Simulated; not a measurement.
Input file:

```yaml
crystal:
  periodic: [false, false, false]
  atoms:
    - {symbol: N, position_ang: [0.000000, 0.000000, 0.000000]}
    - {symbol: O, position_ang: [0.000000, 0.000000, 3.045000]}
basis:
  gaussian: {orbitals: 6-31G}
magnetization: {spin_polarized: true, initial_magnetization: 3}
correlation: {method: ccsd, electrons: valence}
```

```sh
$ dft run in.yaml --threads 1 --pin off --events-out ev --progress --plain --max-ram 2393MiB
```

(1) Roughly how long does this take on 1 thread of Arm Neoverse V2, shared host, and how much host memory?

```
210 factors; integrals over basis functions are off by at most 1.0e-4 eV
mean field evaluation 1: about -3501.4507 eV, gradient 2.6e1 eV
mean field evaluation 2: about -3501.4570 eV, gradient 2.6e1 eV
mean field evaluation 4: about -3504.6571 eV, gradient 1.6e1 eV
mean field evaluation 8: about -3512.7764 eV, gradient 7.2e-1 eV
mean field evaluation 16: about -3512.7831 eV, gradient 1.0e-6 eV
mean field evaluation 32: about -3513.5811 eV, gradient 3.4e-2 eV
mean field evaluation 64: about -3512.7682 eV, gradient 7.2e-1 eV
mean field evaluation 96: about -3512.7544 eV, gradient 3.2e-5 eV
mean field evaluation 128: about -3513.5694 eV, gradient 1.9e-2 eV
mean field evaluation 160: about -3513.5743 eV, gradient 1.7e-1 eV
...
cycle   2  -3.34914361 eV  change   -4.5e-6 eV  update   4.1e-6
cycle   3  -3.34915744 eV  change   -1.4e-5 eV  update   3.9e-6
cycle   4  -3.34917466 eV  change   -1.7e-5 eV  update   3.4e-6
cycle   5  -3.34919012 eV  change   -1.5e-5 eV  update   2.8e-6
cycle   6  -3.34921135 eV  change   -2.1e-5 eV  update   2.4e-6
cycle   7  -3.34920918 eV  change    2.2e-6 eV  update   2.2e-6
cycle   8  -3.34920543 eV  change    3.7e-6 eV  update   2.1e-6
cycle   9  -3.34920251 eV  change    2.9e-6 eV  update   1.9e-6
cycle  10  -3.34918364 eV  change    1.9e-5 eV  update   1.3e-6
cycle  11  -3.34918716 eV  change   -3.5e-6 eV  update   6.0e-7
WARN: the results are in doubt because among natural orbitals the method converges to other amplitudes
Total energy: -3516.94099897 eV, -129.2451978441 hartree
In doubt: among natural orbitals the method converges to other amplitudes
```

Answers

(1) 2.1 s wall and 0.15 GiB.
